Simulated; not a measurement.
Input file:

```yaml
crystal:
  periodic: [false, false, false]
  atoms:
    - {symbol: Si, position_ang: [0.000000, 0.000000, 0.000000]}
    - {symbol: As, position_ang: [0.000000, 0.000000, 2.453600]}
basis:
  gaussian: {orbitals: aug-cc-pVDZ}
total_charge: 1
magnetization: {spin_polarized: true, initial_magnetization: 4}
hamiltonian: {xc: {name: B3LYP}}
correlation: {method: bccd, electrons: outside_noble_gas}
accuracy: high
output: {forces: true}
```

```sh
$ dft run in.yaml --threads 1 --pin off --events-out ev --progress --plain --max-ram 2393MiB
```

**Question.** Roughly how long does this take on 1 thread of Intel Xeon, shared host, and how much host memory?

**Answer.** 24 s wall and 0.39 GiB.

```
1101 factors; integrals over basis functions are off by at most 4.7e-9 eV
mean field evaluation 1: about -68706.8691 eV, gradient 8.9e0 eV
mean field evaluation 2: about -68706.9125 eV, gradient 8.9e0 eV
mean field evaluation 4: about -68707.5921 eV, gradient 1.8e0 eV
mean field evaluation 8: about -68707.6267 eV, gradient 3.3e-2 eV
mean field evaluation 16: about -68707.6267 eV, gradient 9.4e-6 eV
mean field evaluation 32: about -68707.6267 eV, gradient 6.0e-8 eV
mean field -68707.62673864 eV, -2524.9587109428 hartree, gradient 1.3e-8 eV, S^2 6.003531; 2 other end points of the search recorded, 0 dependent functions left out
19 core orbitals not correlated: weight in the atoms' cores, before any rotation towards them, 1.000 or more for the frozen orbitals, at most 0.000 for the correlated occupied ones
reference -68647.24067121 eV, -2522.7395638959 hartree; 6, 2 occupied and 38, 42 virtual orbitals, 1101 factors
second order -3.08681688 eV of doubles, -0.15152405 eV of singles
cycle   1  -3.75133868 eV  change   -5.1e-1 eV  update   6.7e-2
cycle   2  -3.92633109 eV  change   -1.7e-1 eV  update   2.4e-2
cycle   3  -3.95862290 eV  change   -3.2e-2 eV  update   9.8e-3
cycle   4  -3.96224416 eV  change   -3.6e-3 eV  update   4.6e-3
...
cycle  16  -3.96333882 eV  change    2.4e-8 eV  update   9.5e-8
cycle  17  -3.96333883 eV  change   -1.6e-8 eV  update   4.4e-8
cycle  18  -3.96333885 eV  change   -1.9e-8 eV  update   2.6e-8
cycle  19  -3.96333883 eV  change    1.7e-8 eV  update   1.8e-8
cycle  20  -3.96333883 eV  change    5.8e-9 eV  update   8.1e-8
cycle  21  -3.96333882 eV  change    8.6e-9 eV  update   3.0e-8
cycle  22  -3.96333882 eV  change    2.0e-9 eV  update   9.6e-9
cycle  23  -3.96333881 eV  change   8.0e-10 eV  update   3.6e-9
cycle  24  -3.96333882 eV  change  -4.2e-10 eV  update   1.4e-9
cycle  25  -3.96333882 eV  change   7.0e-11 eV  update  6.6e-10
the calculation of the forces begins
Total energy: -68651.20401002 eV, -2522.8852139109 hartree
Atom 0 at     0.000000     0.000000     0.000000 Å, force     0.000000     0.000000    -1.246317 eV/Å
Atom 1 at     0.000000     0.000000     2.453600 Å, force     0.000000     0.000000     1.246317 eV/Å
Dipole moment:    -0.000000    -0.000000    -0.592170 e Å
```

Forces (eV/Å):
```
Si   0.000  0.000 -1.246
As   0.000  0.000  1.246
```
